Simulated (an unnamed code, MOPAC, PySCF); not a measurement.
System: trifluoromethane, CHF3 (charge 0, singlet). SMILES: FC(F)F
Coordinates optimised at B3LYP-D3(BJ)/def2-TZVP (unnamed code):
```
C
F 1 1.3402
F 1 1.3402 2 108.50
F 1 1.3402 2 108.50 3 117.69
H 1 1.0903 2 110.43 4 121.16
```
Charge 0, spin multiplicity 1.

Property: enthalpy of formation at 298 K, in kcal/mol. Set-up: valence correlation only; open shells spin-unrestricted; no dispersion term unless named; no spin-orbit coupling; non-relativistic; LANL2DZ all-electron up to Ne; 6-31G* and kin with 6d, 5d where marked. CBS marks a two-point X^-3 extrapolation of the correlation energy; Hartree-Fock from the larger set. Ab initio and DFT rows: single points at B3LYP-D3(BJ) geometries (unnamed code), with unscaled harmonic terms from B3LYP/6-31G* at its own minima, enthalpies of formation by atomisation with measured atoms. Semi-empirical rows: MOPAC heats of formation at their own minima for 298 K.

Measured values: Active Thermochemical Tables 1.112 (ions: stationary electron), as tabulated in the package chemicals; they hold spin-orbit and core effects, anharmonicity. 

Value to compare with, the measured value: -166.3 kcal/mol.

```csv
level,program,enthalpy of formation at 298 K (kcal/mol),error
AM1,MOPAC,-172.5,-6.2
PBE/6-31G*,unnamed code,-196.9,-30.6
PBE/def2-SVP,unnamed code,-199.9,-33.6
B3LYP/LANL2DZ,unnamed code,-104.1,62.2
B3LYP/6-31G,unnamed code,-119.7,46.6
B3LYP/6-31G*,unnamed code,-168.4,-2.1
B3LYP/cc-pVDZ,unnamed code,-158.1,8.2
r2SCAN-D4/def2-TZVPD,unnamed code + dftd4,-169.6,-3.3
B3LYP/def2-TZVPD,unnamed code,-161.0,5.3
M06-2X/def2-TZVPD,PySCF,-169.2,-2.9
"CCSD(T)/CBS(cc-pVTZ,cc-pVQZ)",unnamed code,-167.3,-1.0
```

Among the 7 habitual levels, B3LYP/LANL2DZ lies farthest from the measured value (62.2 kcal/mol) and B3LYP/6-31G* nearest (-2.1); 3 of 7 lie above it, and their mean absolute error is 27.1 kcal/mol, the median 30.6. One case shows no general order.

The levels are drawn from those run, B3LYP/6-31G* more often than the rest, none by its result; runs whose electronic state is in doubt are left out.
